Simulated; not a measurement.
Job for the program: R-CCSD(T)/aug-cc-pVDZ on CHN (SMILES C#N) with ghost functions, monomers drawn apart or pushed together.

Input:
```yaml
crystal:
  periodic: [false, false, false]
  atoms:
    - {symbol: C, position_ang: [0.08092098, 0.38586598, 3.47427091]}
    - {symbol: N, position_ang: [0.04959712, 0.27699257, 2.33458843]}
    - {symbol: H, position_ang: [0.11011590, 0.48734422, 4.53584654]}
basis:
  gaussian:
    orbitals: aug-cc-pVDZ
    ghost_atoms:
      - {symbol: O, position_ang: [-0.23082593, 1.15738675, -0.46667028]}
      - {symbol: C, position_ang: [-0.02348325, 0.02262111, -0.34863643]}
      - {symbol: O, position_ang: [0.18303087, -1.11515204, -0.26256003]}
magnetization: {spin_polarized: false}
correlation: {method: ccsd_t, electrons: outside_noble_gas}
scf: {lower_state_search: off}
```

It printed:

```
WARN dft: RAYON_NUM_THREADS=1 ignored (pool sized by the plan → 1); use --threads N
Functional definition: HF
these checks for a lower state are left out or cut short: stability, starts, cluster_reference, orbital_swaps, neighbouring_geometries, increment
integrals: 0.20 GiB planned
940 factors; integrals over basis functions are off by at most 1.1e-3 eV
mean field: 0.20 GiB planned
mean field evaluation 1: about -2525.6945 eV, gradient 2.8e1 eV
mean field evaluation 2: about -2525.6973 eV, gradient 2.8e1 eV
mean field evaluation 4: about -2527.5950 eV, gradient 2.6e0 eV
mean field evaluation 8: about -2527.6249 eV, gradient 1.3e-4 eV
mean field -2527.62492675 eV, -92.8885027722 hartree, gradient 1.1e-6 eV, S^2 0.000000; 0 other end points of the search recorded, 0 dependent functions left out
2 core orbitals not correlated
reference -2527.62492675 eV, -92.8885027722 hartree; 5, 5 occupied and 117, 117 virtual orbitals, 940 factors
second order -7.97671240 eV of doubles, -0.00000000 eV of singles
coupled cluster: 0.57 GiB planned
cycle   1  -7.86358505 eV  change    1.1e-1 eV  update   7.5e-2
cycle   2  -8.13960774 eV  change   -2.8e-1 eV  update   2.4e-2
cycle   3  -8.20793525 eV  change   -6.8e-2 eV  update   1.1e-2
cycle   4  -8.20934288 eV  change   -1.4e-3 eV  update   3.1e-3
cycle   5  -8.21241671 eV  change   -3.1e-3 eV  update   1.2e-3
cycle   6  -8.21277869 eV  change   -3.6e-4 eV  update   2.5e-4
cycle   7  -8.21280852 eV  change   -3.0e-5 eV  update   6.9e-5
cycle   8  -8.21285269 eV  change   -4.4e-5 eV  update   1.8e-5
cycle   9  -8.21285897 eV  change   -6.3e-6 eV  update   5.6e-6
perturbative correction -0.35847632 eV, -0.0131737617 hartree
Total energy: -2536.19626204 eV, -93.2034935343 hartree
Checks for a lower state left out: stability, starts, cluster_reference, orbital_swaps, neighbouring_geometries, increment
```

The run converged.

Cost: very roughly 6 core-seconds.
